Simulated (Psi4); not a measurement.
# C2H5N (SMILES C1CN1) at SVWN5/def2-SVPD

Aim: the vertical singlet–triplet gap of C2H5N at SVWN5/def2-SVPD, from 2 runs. 

The calculation is run with Psi4 1.11.

3 further runs of the same task are left out: 3 set aside as unsound or not needed.

### 1 The molecule

C2H5N has 8 atoms, charge 0, and is taken as a singlet. SMILES: `C1CN1`. Geometry: relaxed at PBE0-D4/def2-TZVP.

Bond lengths: C1–C2 1.474 Å, C1–N3 1.458 Å, C2–N3 1.458 Å, C1–H4 1.085 Å, C1–H5 1.084 Å, C2–H6 1.084 Å, C2–H7 1.085 Å, N3–H8 1.013 Å. Some angles: C1–C2–N3 59.6°, C2–C1–N3 59.6°, C1–N3–C2 60.7°, C1–C2–H6 119.8°, C1–C2–H7 117.8°, N3–C2–H6 114.9°, N3–C2–H7 118.8°, C2–C1–H4 117.8°, C2–C1–H5 119.8°, N3–C1–H4 118.8°.

### 2 The energy at SVWN5/def2-SVPD

The input, run.py:

```python
import psi4

psi4.set_memory('1600 MB')
psi4.set_num_threads(1)
psi4.core.set_output_file('c2h5n.out', False)

mol = psi4.geometry("""
0 1
C     -0.83516446     0.70460328    -0.99518647
C      1.32624759     0.07804569     0.64757135
N     -1.22153786    -0.71665974     1.33386319
H     -0.99000862    -0.27637245    -2.78980268
H     -1.60694751     2.60281428    -0.98541658
H      2.13667553     1.51748787     1.86007632
H      2.65714390    -1.33361752    -0.01787681
H     -1.46640858    -2.57628252     0.94679058
units au
symmetry c1
no_reorient
no_com
""")

options = {'basis': 'def2-SVPD', 'reference': 'rks', 'puream': True, 'e_convergence': 1e-09, 'd_convergence': 1e-08, 'scf_type': 'pk', 'dft_radial_points': 99, 'dft_spherical_points': 590}
psi4.set_options(options)

result = psi4.energy("scf", dft_functional={"name": "SVWN5", "x_functionals": {"LDA_X": {}}, "c_functionals": {"LDA_C_VWN": {}}})
print(f'total energy {result:.8f} hartree = {result * 27.211386:.5f} eV')
```

Started as:

```
python run.py
```

c2h5n.out (excerpt; [...] marks lines left out):

```text
[...]
  Running in c1 symmetry.
[...]
  Nuclear repulsion =   76.577779533024312
[...]
  Multiplicity = 1
[...]
  Nalpha       = 12
  Nbeta        = 12
[...]
    Number of basis functions: 100
[...]
   @RKS iter   1:  -132.26468057943018    1.74354e-01   8.39857e-03 ADIIS/DIIS
[...]
   @RKS iter  11:  -132.64294180962122   -2.04636e-12   4.29422e-09 DIIS
[...]
    Orbital Energies [Eh]
    ---------------------
    Doubly Occupied:
       1A    -13.866071     2A     -9.814613     3A     -9.814588
       4A     -0.878835     5A     -0.587831     6A     -0.548336
       7A     -0.478176     8A     -0.427266     9A     -0.330529
      10A     -0.318143    11A     -0.302901    12A     -0.215839
[...]
  @RKS Final Energy:  -132.64294180962122
   => Energetics <=
    Nuclear Repulsion Energy =             76.5777795330243123
    One-Electron Energy =                -330.7159723646690850
    Two-Electron Energy =                 139.8545580513689401
    DFT Exchange-Correlation Energy =     -18.3593070293453842
    Empirical Dispersion Energy =           0.0000000000000000
    VV10 Nonlocal Energy =                  0.0000000000000000
    Total Energy =                       -132.6429418096212203
[...]
 Multipole Moments:
 ------------------------------------------------------------------------------------
     Multipole            Electronic (a.u.)      Nuclear  (a.u.)        Total (a.u.)
 ------------------------------------------------------------------------------------
 L = 1.  Multiply by 2.5417464519 to convert [e a0] to [Debye]
 Dipole X            :          5.1911269           -4.8738115            0.3173154
 Dipole Y            :          0.1312638           -0.3866947           -0.2554309
 Dipole Z            :         -6.7800438            6.2651224           -0.5149214
 Magnitude           :                                                    0.6565653
[...]
```

The script printed:

```text
total energy -132.64294181 hartree = -3609.39829 eV
```

It took 17 s on 1 thread of Intel Xeon at 2.70GHz, shared host; peak memory 0.74 GiB.

### 3 The triplet: energy and gradient at USVWN5/def2-SVPD

The input, c2h5n.dat:

```
memory 1600 MB

molecule m {
  0 3
  C
  C 1 R2
  N 1 R3 2 A3
  H 1 R4 3 A4 2 D4
  H 1 R5 4 A5 3 D5
  H 2 R6 3 A6 1 D6
  H 2 R7 6 A7 3 D7
  H 3 R8 1 A8 5 D8

  R2 = 1.474395
  R3 = 1.45824
  A3 = 59.63293
  R4 = 1.085386
  A4 = 118.83205
  D4 = 107.1674
  R5 = 1.084355
  A5 = 114.75786
  D5 = -141.53611
  R6 = 1.084356
  A6 = 114.89004
  D6 = 111.35062
  R7 = 1.085381
  A7 = 114.76014
  D7 = -143.07604
  R8 = 1.013479
  A8 = 110.35909
  D8 = 146.09602
  symmetry c1
}

set {
  basis def2-SVPD
  reference uks
  puream true
  e_convergence 1e-09
  d_convergence 1e-08
  scf_type pk
  dft_radial_points 99
  dft_spherical_points 590
  maxiter 100
}

gradient('scf', dft_functional={"name": "SVWN5", "x_functionals": {"LDA_X": {}}, "c_functionals": {"LDA_C_VWN": {}}})
```

Started as:

```
psi4 c2h5n.dat c2h5n.out -n 1
```

c2h5n.out (excerpt; [...] marks lines left out):

```text
[...]
  Running in c1 symmetry.
[...]
  Nuclear repulsion =   76.577793523299334
[...]
  Multiplicity = 3
[...]
  Nalpha       = 13
  Nbeta        = 11
[...]
    Number of basis functions: 100
[...]
   @UKS iter   1:  -131.91518542238725    5.23850e-01   8.96749e-03 ADIIS/DIIS
[...]
   @UKS iter  14:  -132.40638231376258   -9.91918e-12   8.08145e-09 DIIS
[...]
   @S^2 Observed:                2.001722338E+00
[...]
  @UKS Final Energy:  -132.40638231376258
   => Energetics <=
    Nuclear Repulsion Energy =             76.5777935232993343
    One-Electron Energy =                -328.6958309307358377
    Two-Electron Energy =                 137.9291488832991774
    DFT Exchange-Correlation Energy =     -18.2174937896252622
    Empirical Dispersion Energy =           0.0000000000000000
    VV10 Nonlocal Energy =                  0.0000000000000000
    Total Energy =                       -132.4063823137625775
[...]
 Multipole Moments:
 ------------------------------------------------------------------------------------
     Multipole            Electronic (a.u.)      Nuclear  (a.u.)        Total (a.u.)
 ------------------------------------------------------------------------------------
 L = 1.  Multiply by 2.5417464519 to convert [e a0] to [Debye]
 Dipole X            :          1.6617825           -0.7550541            0.9067284
 Dipole Y            :          0.9563871           -1.4063961           -0.4500090
 Dipole Z            :          0.0000075            0.0000006            0.0000081
 Magnitude           :                                                    1.0122571
[...]
  -Total Gradient:
     Atom            X                  Y                   Z
    ------   -----------------  -----------------  -----------------
       1       -0.032185343186    -0.024414317570     0.000181992449
       2       -0.032181772747    -0.024415327647    -0.000184242225
       3       -0.011168715872     0.095581840401     0.000002999501
       4        0.026733601113    -0.008878966857     0.012761887972
       5       -0.017938853938     0.008291775172     0.000631302430
       6       -0.017938178917     0.008295812556    -0.000629460659
       7        0.026735448411    -0.008878072856    -0.012765248619
       8        0.057948555571    -0.045583632952     0.000000770355
[...]
```

Run time: 35 s. Hardware: 1 thread of Intel Xeon at 2.70GHz, shared host; peak memory 0.74 GiB.

### 4 Outcome

At SVWN5/def2-SVPD:

| quantity | value |
| --- | --- |
| singlet: total energy | -132.64294 Eh |
| singlet: dipole moment | 1.67 D |
| singlet: HOMO energy | -5.87 eV |
| singlet: LUMO energy | 0.11 eV |
| singlet: HOMO–LUMO gap | 5.98 eV |
| triplet: total energy | -132.40638 Eh |
| triplet: dipole moment | 2.57 D |
| triplet: HOMO energy (highest over α and β) | -1.09 eV |
| triplet: ⟨S²⟩ | 2.002 |
| triplet: largest force on an atom | 4.948 eV/Å |
| vertical energy of the triplet above the singlet | 6.437 eV |

**Reading.** At this shape the triplet lies 6.44 eV (148 kcal/mol) above the singlet.
